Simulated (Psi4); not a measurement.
# SiH2O (oxosilane) at wB97X-D/cc-pCVDZ (sweep point 2)

What is the vertical electron affinity of SiH2O (oxosilane) at wB97X-D/cc-pCVDZ (sweep point 2)? 

Program for the calculation: Psi4 1.11.

### 1 The system as given

SiH2O has 4 atoms, charge 0, and is taken as a singlet. As SMILES, `O=[SiH2]`. Geometry: relaxed at PBE0-D4/def2-TZVP.

Bond lengths: O1–Si2 1.516 Å, Si2–H3 1.485 Å, Si2–H4 1.486 Å. Angles: O1–Si2–H3 124.0°, O1–Si2–H4 124.0°, H3–Si2–H4 111.9°.

### 2 The energy at wB97X-D/cc-pCVDZ (sweep point 2)

job.in

```
memory 1.6 GB

molecule m {
  0 1
  O     -0.53517044     0.78140175     2.77695254
  Si    -0.01266117     0.01851932     0.06595144
  H      0.83129052    -2.54357136    -0.71091497
  H     -0.28345892     1.74365030    -2.13217799
  units bohr
  symmetry c1
}

set {
  reference rks
  puream true
  scf_type pk
  dft_radial_points 99
  dft_spherical_points 590
}

energy("wb97x-d/cc-pCVDZ")
```

Started as:

```bash
$ psi4 -i job.in -o job.out -n 1
```

job.out:

```text
[...]
  Running in c1 symmetry.
[...]
  Nuclear repulsion =   52.484790023665980
[...]
  Multiplicity = 1
[...]
  Nalpha       = 12
  Nbeta        = 12
[...]
    Number of basis functions: 55
[...]
   @RKS iter   1:  -365.63171521225507   -4.36902e-01   1.38311e-02 DIIS/ADIIS
[...]
   @RKS iter   9:  -365.86028487331731   -6.48623e-09   2.90863e-07 DIIS
[...]
    Orbital Energies [Eh]
    ---------------------
    Doubly Occupied:
       1A    -66.307087     2A    -19.224394     3A     -5.437837
       4A     -3.784882     5A     -3.779388     6A     -3.778201
       7A     -1.030110     8A     -0.616519     9A     -0.481677
      10A     -0.437024    11A     -0.402242    12A     -0.366254
[...]
  @RKS Final Energy:  -365.86028487331731
   => Energetics <=
    Nuclear Repulsion Energy =             52.4847900236659797
    One-Electron Energy =                -610.5312115658050516
    Two-Electron Energy =                 213.8790553583883138
    DFT Exchange-Correlation Energy =     -21.6924559994705675
    Empirical Dispersion Energy =          -0.0004626900959729
    VV10 Nonlocal Energy =                  0.0000000000000000
    Total Energy =                       -365.8602848733173118
[...]
 Multipole Moments:
 ------------------------------------------------------------------------------------
     Multipole            Electronic (a.u.)      Nuclear  (a.u.)        Total (a.u.)
 ------------------------------------------------------------------------------------
 L = 1.  Multiply by 2.5417464519 to convert [e a0] to [Debye]
 Dipole X            :         -0.2040259            0.4532372            0.2492113
 Dipole Y            :          0.2979448           -0.6618064           -0.3638616
 Dipole Z            :          1.0593745           -2.3521705           -1.2927961
 Magnitude           :                                                    1.3659514
[...]
```

Run time: 4.5 s. Hardware: 1 thread of AMD EPYC 9R45 (Zen 5), shared host; peak memory 0.62 GiB.

### 3 The doublet anion at the same level

calc.inp

```
memory 1600 mb

molecule {
  -1 2
  O     -0.53517044     0.78140175     2.77695254
  Si    -0.01266117     0.01851932     0.06595144
  H      0.83129052    -2.54357136    -0.71091497
  H     -0.28345892     1.74365030    -2.13217799
  units bohr
  symmetry c1
}

set globals {
  basis                cc-pCVDZ
  reference            uks
  puream               true
  scf_type             pk
  dft_radial_points    99
  dft_spherical_points 590
  maxiter              150
}

energy("wb97x-d")
```

Started as:

```bash
$ psi4 calc.inp calc.out -n 1
```

calc.out:

```text
[...]
  Running in c1 symmetry.
[...]
  Nuclear repulsion =   52.484790023665980
[...]
  Multiplicity = 2
[...]
  Nalpha       = 13
  Nbeta        = 12
[...]
    Number of basis functions: 55
[...]
   @UKS iter   1:  -365.57918948482285   -3.84376e-01   1.49547e-02 ADIIS/DIIS
[...]
   @UKS iter  10:  -365.84604752100449   -8.12645e-09   2.57946e-07 DIIS
[...]
   @S^2 Observed:                7.548068096E-01
[...]
    Orbital Energies [Eh]
    ---------------------
    Alpha Occupied:
       1A    -66.008819     2A    -18.942730     3A     -5.140675
       4A     -3.485790     5A     -3.483803     6A     -3.483352
       7A     -0.765782     8A     -0.359748     9A     -0.225347
      10A     -0.178124    11A     -0.161959    12A     -0.108921
      13A      0.035197
    Alpha Virtual:
      14A      0.308159    15A      0.356140    16A      0.436106
      17A      0.512785    18A      0.547736    19A      0.607943
      20A      0.646863    21A      0.681944    22A      0.750906
      23A      0.760289    24A      0.768112    25A      0.947245
[...]
  @UKS Final Energy:  -365.84604752100449
   => Energetics <=
    Nuclear Repulsion Energy =             52.4847900236659797
    One-Electron Energy =                -617.1848898596010713
    Two-Electron Energy =                 220.6848828095198201
    DFT Exchange-Correlation Energy =     -21.8303678044932923
    Empirical Dispersion Energy =          -0.0004626900959729
    VV10 Nonlocal Energy =                  0.0000000000000000
    Total Energy =                       -365.8460475210045502
[...]
 Multipole Moments:
 ------------------------------------------------------------------------------------
     Multipole            Electronic (a.u.)      Nuclear  (a.u.)        Total (a.u.)
 ------------------------------------------------------------------------------------
 L = 1.  Multiply by 2.5417464519 to convert [e a0] to [Debye]
 Dipole X            :         -0.3883951            0.4532372            0.0648421
 Dipole Y            :          0.5669661           -0.6618064           -0.0948402
 Dipole Z            :          2.0155748           -2.3521705           -0.3365957
 Magnitude           :                                                    0.3556625
[...]
```

Run time: 6.6 s. Hardware: 1 thread of AMD EPYC 9R45 (Zen 5), shared host; peak memory 0.63 GiB.

### 4 What came out

At wB97X-D/cc-pCVDZ (sweep point 2):

| quantity | value |
| --- | --- |
| singlet SiH2O: total energy | -365.86028 Eh |
| singlet SiH2O: dipole moment | 3.47 D |
| singlet SiH2O: HOMO energy | -9.97 eV |
| singlet SiH2O: LUMO energy | -0.08 eV |
| singlet SiH2O: HOMO–LUMO gap | 9.89 eV |
| singlet SiH2O: dispersion energy | -1.21 kJ/mol |
| doublet anion: total energy | -365.84605 Eh |
| doublet anion: HOMO energy (highest over α and β) | 0.96 eV |
| doublet anion: LUMO energy (lowest over α and β) | 7.23 eV |
| doublet anion: dispersion energy | -1.21 kJ/mol |
| doublet anion: ⟨S²⟩ | 0.755 |
| vertical electron affinity (to the doublet anion) | -0.387 eV |

The anion lies 0.39 eV (37.4 kJ/mol) above the neutral: the electron isn't bound at this level, and such a value depends on the basis. Without diffuse functions anions come out too high. The HOMO (doublet anion) lies at positive energy, 0.96 eV; only total energies tell whether the electron is bound.
